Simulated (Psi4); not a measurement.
**C3H3 (cyclopropenyl radical): UPBE/6-311++G(3df,3pd) (density fitting, sweep point 9)**

Aim: the vertical ionisation energy of C3H3 (cyclopropenyl radical) at UPBE/6-311++G(3df,3pd) (density fitting, sweep point 9), from 2 runs. 

The results are computed with Psi4 1.11.

## Step 1: Starting point

The species is C3H3 (6 atoms), meant as a doublet with charge 0. As SMILES, `[CH]1C=C1`. The shape is that of a PBE0-D4/def2-TZVP optimisation.

Bond lengths: C1–C2 1.451 Å, C1–C3 1.451 Å, C2–C3 1.307 Å, C1–H4 1.090 Å, C2–H5 1.077 Å, C3–H6 1.077 Å. Angles: C1–C2–C3 63.2°, C2–C1–C3 53.5°, C1–C3–C2 63.2°, C1–C2–H5 148.3°, C3–C2–H5 148.5°, C2–C1–H4 129.6°, C3–C1–H4 129.6°, C1–C3–H6 148.3°, C2–C3–H6 148.5°.

## Step 2: The energy at UPBE/6-311++G(3df,3pd) (density fitting, sweep point 9)

c3h3.inp reads:

```
memory 1600 mb

molecule {
  0 2
  C     -0.672510    -0.511460    -0.389220
  C      0.569550     0.236690    -0.449260
  C      0.154530    -0.120620     0.737460
  H     -1.684210    -0.200530    -0.649440
  H      1.315420     0.727680    -1.051860
  H      0.317210    -0.131770     1.802310
  symmetry c1
}

set globals {
  basis 6-311++G(3df,3pd)
  reference uks
  puream true
  scf_type df
  dft_radial_points 99
  dft_spherical_points 590
  maxiter 100
}

e = energy("pbe")
```

Command:

```bash
psi4 -n 1 c3h3.inp c3h3.out
```

c3h3.out:

```text
[...]
  Running in c1 symmetry.
[...]
  Nuclear repulsion =   58.270541790479662
[...]
  Multiplicity = 2
[...]
  Nalpha       = 11
  Nbeta        = 10
[...]
    Number of basis functions: 171
[...]
   @DF-UKS iter   1:  -115.40408085199448    6.83073e-03   5.27403e-03 DIIS/ADIIS
[...]
   @DF-UKS iter  10:  -115.83682050903171   -1.06678e-07   7.09346e-07 DIIS
[...]
   @S^2 Observed:                7.526995498E-01
[...]
    Orbital Energies [Eh]
    ---------------------
    Alpha Occupied:
       1A     -9.919400     2A     -9.918640     3A     -9.901232
       4A     -0.825524     5A     -0.531394     6A     -0.526324
       7A     -0.463138     8A     -0.358863     9A     -0.306088
      10A     -0.283941    11A     -0.132652
    Alpha Virtual:
      12A     -0.060249    13A     -0.006505    14A      0.004974
      15A      0.005815    16A      0.038648    17A      0.061297
      18A      0.066905    19A      0.067894    20A      0.086733
      21A      0.090585    22A      0.102590    23A      0.107563
      24A      0.111487    25A      0.120252    26A      0.149782
[...]
  @DF-UKS Final Energy:  -115.83682050903171
   => Energetics <=
    Nuclear Repulsion Energy =             58.2705417904796619
    One-Electron Energy =                -269.8101012855174758
    Two-Electron Energy =                 112.8706211045146119
    DFT Exchange-Correlation Energy =     -17.1678821185085049
    Empirical Dispersion Energy =           0.0000000000000000
    VV10 Nonlocal Energy =                  0.0000000000000000
    Total Energy =                       -115.8368205090317105
[...]
 Multipole Moments:
 ------------------------------------------------------------------------------------
     Multipole            Electronic (a.u.)      Nuclear  (a.u.)        Total (a.u.)
 ------------------------------------------------------------------------------------
 L = 1.  Multiply by 2.5417464519 to convert [e a0] to [Debye]
 Dipole X            :          0.3909600           -0.0892078            0.3017522
 Dipole Y            :         -0.2316504            0.6838863            0.4522359
 Dipole Z            :          0.0669787            0.1747228            0.2417015
 Magnitude           :                                                    0.5949717
[...]
```

Wall time 52 s (1 thread of Intel Xeon at 2.70GHz, shared host); peak memory 1.1 GiB.

## Step 3: The singlet cation at the same level

input.dat reads:

```
memory 1.6 GB

molecule {
  1 1
  C     -0.672510    -0.511460    -0.389220
  C      0.569550     0.236690    -0.449260
  C      0.154530    -0.120620     0.737460
  H     -1.684210    -0.200530    -0.649440
  H      1.315420     0.727680    -1.051860
  H      0.317210    -0.131770     1.802310
  symmetry c1
}

set globals {
  basis                6-311++G(3df,3pd)
  puream               true
  scf_type             df
  dft_radial_points    99
  dft_spherical_points 590
}

e = energy('pbe')
```

Command:

```bash
psi4 -i input.dat -o output.dat -n 1
```

output.dat:

```text
[...]
  Running in c1 symmetry.
[...]
  Nuclear repulsion =   58.270541790479662
[...]
  Multiplicity = 1
[...]
  Nalpha       = 10
  Nbeta        = 10
[...]
    Number of basis functions: 171
[...]
   @DF-RKS iter   1:  -115.33964393233256    7.12677e-02   4.00241e-03 DIIS/ADIIS
[...]
   @DF-RKS iter   8:  -115.56854375793544   -2.63071e-07   6.85124e-07 DIIS
[...]
    Orbital Energies [Eh]
    ---------------------
    Doubly Occupied:
       1A    -10.240739     2A    -10.219748     3A    -10.218984
       4A     -1.124226     5A     -0.811829     6A     -0.790540
       7A     -0.739363     8A     -0.642608     9A     -0.588578
      10A     -0.568468
[...]
  @DF-RKS Final Energy:  -115.56854375793544
   => Energetics <=
    Nuclear Repulsion Energy =             58.2705417904796619
    One-Electron Energy =                -263.7232613749636130
    Two-Electron Energy =                 106.7287454675800973
    DFT Exchange-Correlation Energy =     -16.8445696410315868
    Empirical Dispersion Energy =           0.0000000000000000
    VV10 Nonlocal Energy =                  0.0000000000000000
    Total Energy =                       -115.5685437579354442
[...]
 Multipole Moments:
 ------------------------------------------------------------------------------------
     Multipole            Electronic (a.u.)      Nuclear  (a.u.)        Total (a.u.)
 ------------------------------------------------------------------------------------
 L = 1.  Multiply by 2.5417464519 to convert [e a0] to [Debye]
 Dipole X            :          0.0510528           -0.0892078           -0.0381550
 Dipole Y            :         -0.4810974            0.6838863            0.2027888
 Dipole Z            :         -0.1270647            0.1747228            0.0476581
 Magnitude           :                                                    0.2117792
[...]
```

Run time: 26 s. Hardware: 1 thread of Intel Xeon at 2.70GHz, shared host; peak memory 1.1 GiB.

## Step 4: Results

Level: UPBE/6-311++G(3df,3pd) (density fitting, sweep point 9).

| quantity | value |
| --- | --- |
| doublet C3H3: total energy | -115.83682 Eh |
| doublet C3H3: dipole moment | 1.51 D |
| doublet C3H3: HOMO energy (highest over α and β) | -3.61 eV |
| doublet C3H3: LUMO energy (lowest over α and β) | -1.81 eV |
| doublet C3H3: ⟨S²⟩ | 0.753 |
| singlet cation: total energy | -115.56854 Eh |
| singlet cation: HOMO energy | -15.47 eV |
| singlet cation: LUMO energy | -10.98 eV |
| singlet cation: HOMO–LUMO gap | 4.49 eV |
| vertical ionisation energy (to the singlet cation) | 7.300 eV |

The vertical ionisation energy comes to 7.30 eV (168 kcal/mol). Only the singlet of the ionised species was computed; a triplet could lie lower.
